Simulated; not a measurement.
Saddle point of CH₅NO₂S, closed shell (CH₃NOS ([NH2][C]([OH])[S]) + H₂O → CH₃NOS ([NH2][C]([O])[SH]) + H₂O; bonds formed: H1–O7, S5–H6; bonds broken: H1–O2, H6–O7), PBE0-D4/def2-TZVP structure:

```tsv
atom	x (Å)	y (Å)	z (Å)
H1	-0.5353	-1.3836	-0.2440
O2	0.6795	-0.7901	-0.2055
C3	0.5212	0.4076	0.1360
N4	1.6059	1.1864	0.2508
S5	-1.0202	1.1307	0.4724
H6	-1.6725	-0.3451	0.1509
O7	-1.6180	-1.5137	-0.1516
H8	2.5121	0.7850	0.0832
H9	1.5193	2.1424	0.5407
H10	-1.9921	-1.6195	-1.0328
```

Energies are electronic, without zero-point energy. Barriers and step energies count from the start structure reached by relaxing down the imaginary mode; all methods use the PBE0-D4 structures, on which another method's saddle can fall below an end. Computed with an electronic-structure code (basis: def2-TZVPP, with def2-QZVPP for the basis limit); correlated methods freeze the cores. B3LYP uses VWN-RPA correlation. Extrapolation: Hartree–Fock as exp(−7.88 √X), correlation as X^−2.97.

| method | barrier (eV) | step energy (eV) |
| --- | --- | --- |
| SPW92 | 0.133 | 0.247 |
| PBE-D4 | 0.316 | 0.097 |
| BLYP-D4 | 0.412 | 0.033 |
| r2SCAN-D4 | 0.375 | 0.106 |
| B97M-V | 0.569 | 0.073 |
| PBE0-D4 | 0.455 | 0.140 |
| B3LYP-D4 | 0.516 | 0.079 |
| r2SCAN0-D4 | 0.490 | 0.148 |
| BHLYP-D4 | ? | 0.112 |
| CAM-B3LYP-D4 | 0.534 | 0.099 |
| wB97X-V | 0.549 | 0.083 |
| wB97M-V | 0.591 | 0.130 |
| B2PLYP | 0.547 | 0.083 |
| PBE-QIDH | ? | 0.147 |
| RPA on PBE | ? | 0.059 |
| HF | 1.027 | 0.069 |
| MP2 | 0.522 | 0.111 |
| CCSD | 0.678 | 0.086 |
| CCSD(T) | 0.594 | 0.091 |

Fill in the withheld barriers. (Judge from chemistry; the value comes from the calculation.)

Computed: PBE-QIDH 0.538; RPA on PBE 0.567; BHLYP-D4 0.683 eV. Each is the energy of the saddle less that of the start structure, by the same method.

For comparison, the barrier by CCSD(T) at an estimated basis limit (MP2 extrapolated from triple and quadruple zeta, plus CCSD(T) − MP2 in triple zeta) is 0.604 eV.

T1 diagnostic: at most 0.015.

Labels in which every atom is bracketed show which atoms are joined, not bond orders.

For scale, one of the runs: CCSD(T)/def2-TZVPP, 236 basis functions, launched by `dft run in.yaml --threads 4 --pin off --events-out ev --progress --plain --max-ram 9574MiB`. The run took 100 s on 4 CPU threads of an AMD EPYC 7R43 (shared host), with 4.6 GiB of host memory at its peak.
